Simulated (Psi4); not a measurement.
# C2H4Cl2 (1,2-dichloroethane): CCSD(T)/6-31G(d) (spherical functions)

Aim: the vertical ionisation energy of C2H4Cl2 (1,2-dichloroethane) at CCSD(T)/6-31G* (spherical functions), from 2 runs. Input form: a Python script.

The calculation is run with Psi4 1.11.

2 further runs of the same task are left out: 1 that didn't finish, 1 set aside as unsound or not needed.

## (1) Starting point

The species is C2H4Cl2 (8 atoms), meant as a singlet with charge 0. SMILES: `ClCCCl`. The coordinates come from a PBE0-D4/def2-TZVP relaxation. This is one conformer, not always the lowest.

Bond lengths: Cl1–C2 1.776 Å, C2–C3 1.504 Å, C3–Cl4 1.776 Å, C2–H5 1.091 Å, C2–H6 1.089 Å, C3–H7 1.091 Å, C3–H8 1.089 Å. Some angles: Cl1–C2–C3 112.5°, C2–C3–Cl4 112.5°, Cl1–C2–H5 107.0°, Cl1–C2–H6 107.4°, C3–C2–H5 109.3°, C3–C2–H6 111.2°, C2–C3–H7 109.3°, C2–C3–H8 111.2°, Cl4–C3–H7 107.0°, Cl4–C3–H8 107.4°.

## (2) A single-point energy at CCSD(T)/6-31G(d) (spherical functions)

c2h4cl2.py reads:

```python
import psi4

psi4.set_memory('1600 MB')
psi4.set_num_threads(1)
psi4.core.set_output_file('output.dat', False)

molecule = psi4.geometry("""
0 1
Cl    -3.86171203     0.27724172    -0.88675398
C     -0.87479202     1.06219616     0.42707810
C      1.18599212    -0.70214664    -0.41997273
Cl     0.81700419    -3.80010696     0.81709868
H     -0.42739936     2.97760366    -0.19260089
H     -1.07778640     1.04142807     2.47504989
H      3.00375747     0.00336371     0.25152255
H      1.23493602    -0.85959862    -2.47145941
units au
symmetry c1
no_reorient
no_com
""")

psi4.set_options({
    'basis': '6-31G*',
    'puream': True,
    'e_convergence': 1e-09,
    'd_convergence': 1e-08,
    'scf_type': 'pk',
    'num_frozen_docc': 12,
})

e = psi4.energy("ccsd(t)")
print(f'ccsd(t) energy: {e:.10f} Eh')
for k, v in sorted(psi4.core.scalar_variables().items()):
    print(f'{k:45s} {v:18.10f}')
```

The run is started by

```bash
$ python c2h4cl2.py
```

output.dat:

```text
[...]
  Running in c1 symmetry.
[...]
  Nuclear repulsion =  203.328104690903473
[...]
  Multiplicity = 1
[...]
  Nalpha       = 25
  Nbeta        = 25
[...]
    Number of basis functions: 72
[...]
   @RHF iter   1:  -996.98254140874133   -3.16882e-01   3.14683e-03 DIIS/ADIIS
[...]
   @RHF iter  10:  -997.02361458617520   -6.13909e-12   8.69050e-09 DIIS
[...]
    Orbital Energies [Eh]
    ---------------------
    Doubly Occupied:
       1A   -104.813077     2A   -104.813064     3A    -11.310170
       4A    -11.309514     5A    -10.552784     6A    -10.552772
       7A     -8.021336     8A     -8.021333     9A     -8.017965
      10A     -8.017964    11A     -8.017873    12A     -8.017869
      13A     -1.181702    14A     -1.117709    15A     -0.985857
      16A     -0.846019    17A     -0.672934    18A     -0.659277
      19A     -0.604617    20A     -0.548925    21A     -0.534814
      22A     -0.454234    23A     -0.447321    24A     -0.437965
      25A     -0.435403
[...]
  @RHF Final Energy:  -997.02361458617520
   => Energetics <=
    Nuclear Repulsion Energy =            203.3281046909034728
    One-Electron Energy =               -1779.9184389189733793
    Two-Electron Energy =                 579.5667196418946787
    Total Energy =                       -997.0236145861751993
[...]
 Multipole Moments:
 ------------------------------------------------------------------------------------
     Multipole            Electronic (a.u.)      Nuclear  (a.u.)        Total (a.u.)
 ------------------------------------------------------------------------------------
 L = 1.  Multiply by 2.5417464519 to convert [e a0] to [Debye]
 Dipole X            :         47.9619354          -47.1593250            0.8026104
 Dipole Y            :         55.4942520          -54.5656151            0.9286368
 Dipole Z            :          1.0973593           -1.0789957            0.0183636
 Magnitude           :                                                    1.2275533
[...]
      * MP2 total energy                      = -997.538773063908934
[...]
      * CCSD total energy                     = -997.586054836170774
[...]
      * CCSD(T) total energy                  = -997.601424768756601
```

The script printed:

```text
ccsd(t) energy: -997.6014247688 Eh
(T) CORRECTION ENERGY                              -0.0153699326
CC D1 DIAGNOSTIC                                    0.0205968390
CC D2 DIAGNOSTIC                                    0.1433250592
CC NEW D1 DIAGNOSTIC                                0.0205968390
CC T1 DIAGNOSTIC                                    0.0076066966
CCSD CORRELATION ENERGY                            -0.5624402500
CCSD DOUBLES ENERGY                                -0.5624402500
CCSD ITERATIONS                                    16.0000000000
CCSD OPPOSITE-SPIN CORRELATION ENERGY              -0.4400077038
CCSD SAME-SPIN CORRELATION ENERGY                  -0.1224325462
CCSD SINGLES ENERGY                                 0.0000000000
CCSD TOTAL ENERGY                                -997.5860548362
CCSD(T) CORRELATION ENERGY                         -0.5778101826
CCSD(T) TOTAL ENERGY                             -997.6014247688
CURRENT CORRELATION ENERGY                         -0.5778101826
CURRENT ENERGY                                   -997.6014247688
CURRENT REFERENCE ENERGY                         -997.0236145862
DD SOLVATION ENERGY                                 0.0000000000
HF KINETIC ENERGY                                 997.3635692563
HF POTENTIAL ENERGY                             -1994.3871838424
HF TOTAL ENERGY                                  -997.0236145862
HF VIRIAL RATIO                                     1.9996591467
MP2 CORRELATION ENERGY                             -0.5151584777
MP2 DOUBLES ENERGY                                 -0.5151584777
MP2 OPPOSITE-SPIN CORRELATION ENERGY               -0.3851217160
MP2 SAME-SPIN CORRELATION ENERGY                   -0.1300367617
MP2 SINGLES ENERGY                                 -0.0000000000
MP2 TOTAL ENERGY                                 -997.5387730639
NUCLEAR REPULSION ENERGY                          203.3281046909
ONE-ELECTRON ENERGY                             -1779.9184389190
PCM POLARIZATION ENERGY                             0.0000000000
PE ENERGY                                           0.0000000000
SCF ITERATION ENERGY                             -997.0236145862
SCF ITERATIONS                                     10.0000000000
SCF TOTAL ENERGY                                 -997.0236145862
TWO-ELECTRON ENERGY                               579.5667196419
```

It took 21 s on 1 thread of Intel Xeon Platinum 8259CL at 2.50GHz (Skylake/Cascade Lake), shared host; peak memory 0.36 GiB.

## (3) The doublet cation

c2h4cl2.xyz reads:

```xyz
8
C2H4Cl2
Cl    -2.043530     0.146710    -0.469250
C     -0.462920     0.562090     0.226000
C      0.627600    -0.371560    -0.222240
Cl     0.432340    -2.010930     0.432390
H     -0.226170     1.575680    -0.101920
H     -0.570340     0.551100     1.309740
H      1.589520     0.001780     0.133100
H      0.653500    -0.454880    -1.307840
```

job.py reads:

```python
import psi4

psi4.set_memory('1600 MB')
psi4.set_num_threads(1)
psi4.set_output_file('c2h4cl2.out', False)

with open('c2h4cl2.xyz') as f:
    atoms = ''.join(f.readlines()[2:])
molecule = psi4.geometry('1 2\n' + atoms + 'symmetry c1\nno_reorient\nno_com')

options = {'basis': '6-31G*', 'reference': 'uhf', 'puream': True, 'e_convergence': 1e-09, 'd_convergence': 1e-08, 'scf_type': 'pk', 'num_frozen_docc': 12, 'maxiter': 100}
psi4.set_options(options)

energy_value = psi4.energy('ccsd(t)')
print(f'total energy {energy_value:.8f} hartree = {energy_value * 27.211386:.5f} eV')
```

The run is started by

```bash
$ python job.py
```

c2h4cl2.out:

```text
[...]
  Running in c1 symmetry.
[...]
  Nuclear repulsion =  203.328104676692249
[...]
  Multiplicity = 2
[...]
  Nalpha       = 25
  Nbeta        = 24
[...]
    Number of basis functions: 72
[...]
   @UHF iter   1:  -996.55642534004187    1.09234e-01   3.58483e-03 ADIIS/DIIS
[...]
   @UHF iter  30:  -996.61907548000204   -2.87628e-11   6.38572e-09 DIIS
[...]
   @S^2 Observed:                7.698813631E-01
[...]
    Orbital Energies [Eh]
    ---------------------
    Alpha Occupied:
       1A   -105.105079     2A   -105.105065     3A    -11.527422
       4A    -11.526761     5A    -10.841548     6A    -10.841536
       7A     -8.318471     8A     -8.318465     9A     -8.306869
      10A     -8.306865    11A     -8.303527    12A     -8.303524
      13A     -1.441058    14A     -1.396885    15A     -1.231206
      16A     -1.072221    17A     -0.899984    18A     -0.890919
      19A     -0.832847    20A     -0.799236    21A     -0.780898
      22A     -0.732333    23A     -0.721767    24A     -0.709498
      25A     -0.690305
    Alpha Virtual:
[...]
  @UHF Final Energy:  -996.61907548000204
   => Energetics <=
    Nuclear Repulsion Energy =            203.3281046766922486
    One-Electron Energy =               -1767.1333255900963195
    Two-Electron Energy =                 567.1861454334020891
    Total Energy =                       -996.6190754800020386
  UHF NO Occupations:
  HONO-2 :   23  A 1.9990569
  HONO-1 :   24  A 1.9923958
[...]
 Multipole Moments:
 ------------------------------------------------------------------------------------
     Multipole            Electronic (a.u.)      Nuclear  (a.u.)        Total (a.u.)
 ------------------------------------------------------------------------------------
 L = 1.  Multiply by 2.5417464519 to convert [e a0] to [Debye]
 Dipole X            :         46.8910395          -47.1593249           -0.2682854
 Dipole Y            :         54.2551409          -54.5656151           -0.3104742
 Dipole Z            :          1.0728649           -1.0789958           -0.0061310
 Magnitude           :                                                    0.4103765
[...]
      * MP2 total energy                      = -997.137872192387704
[...]
      * CCSD total energy                     = -997.185228377853377
[...]
      * CCSD(T) total energy                     = -997.204687150538575
```

On the terminal:

```text
total energy -997.20468715 hartree = -27135.32166 eV
```

Wall time 76 s (1 thread of Intel Xeon Platinum 8259CL at 2.50GHz (Skylake/Cascade Lake), shared host); peak memory 0.38 GiB.

## (4) Results

Level: CCSD(T)/6-31G* (spherical functions), 12 core orbitals frozen.

| quantity | value |
| --- | --- |
| singlet C2H4Cl2: total energy | -997.60142 Eh |
| singlet C2H4Cl2: HOMO energy (Hartree–Fock orbitals) | -11.85 eV |
| singlet C2H4Cl2: LUMO energy (Hartree–Fock orbitals) | 4.81 eV |
| singlet C2H4Cl2: HOMO–LUMO gap (Hartree–Fock orbitals) | 16.66 eV |
| singlet C2H4Cl2: correlation energy (12 core orbitals frozen) | -577.8 mEh |
| singlet C2H4Cl2: (T) correction | -15.37 mEh |
| singlet C2H4Cl2: T1 diagnostic | 0.008 |
| doublet cation: total energy | -997.20469 Eh |
| doublet cation: HOMO energy (Hartree–Fock orbitals) (highest over α and β) | -15.13 eV |
| doublet cation: LUMO energy (Hartree–Fock orbitals) (lowest over α and β) | -10.16 eV |
| doublet cation: correlation energy (12 core orbitals frozen) | -585.6 mEh |
| doublet cation: (T) correction | -19.46 mEh |
| doublet cation: ⟨S²⟩ of the reference determinant | 0.770 |
| doublet cation: T1 diagnostic | 0.033 |
| vertical ionisation energy (to the doublet cation) | 10.796 eV |

In words: Removing an electron at fixed nuclei costs 10.80 eV (249 kcal/mol). The triples (singlet C2H4Cl2) make up 2.7 % of the correlation energy. The triples (doublet cation) make up 3.3 % of the correlation energy.
